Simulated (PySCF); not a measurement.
Isomers of C4H7F. Method: TDDFT CAM-B3LYP/def2-SVPD, vertical, gas phase, core orbitals frozen in the response in PySCF. Geometries: GFN2-xTB; one conformer of each isolated species. Triplets are in the Tamm–Dancoff approximation.

Question: Rank by computed lowest singlet excitation energy, highest first.
A. `C/C=C(\C)F`
B. `CC/C=C\F`
C. `FCC1CC1`
D. `C(/C)=C(/F)C`
E. `C=C(C)CF`
F. `C=CCCF`

Answer: C (8.35 eV), F (7.46 eV), E (7.08 eV), B (6.92 eV), A (6.70 eV), D (6.53 eV).

```
    SMILES  S1 (eV)  first f ≥ 0.01 (nm)  α (au)  gap (eV)  f (S1)  HOMO (eV)  S1 mainly
   FCC1CC1     8.35                  143    47.4     11.44   0.010      -9.93  H→L (85%)
    C=CCCF     7.46                  166    51.0     10.20   0.258      -9.02  H→L (77%)
  C=C(C)CF     7.08                  167    50.8     10.02   0.003      -8.77  H→L (92%)
  CC/C=C\F     6.92                  179    51.0     10.01   0.027      -8.70  H→L (60%)
C/C=C(\C)F     6.70                  168    51.2      9.67   0.000      -8.30  H→L (92%)
C/C=C(/C)F     6.53                  166    51.6      9.65   0.003      -8.32  H→L (93%)
```

H and L stand for HOMO and LUMO.

Time and hardware: 6 timed runs behind this (TDDFT CAM-B3LYP/def2-SVPD; inputs of 12 atoms) took 13 to 21 s of wall time each (median 18 s), on one thread (processor not recorded).
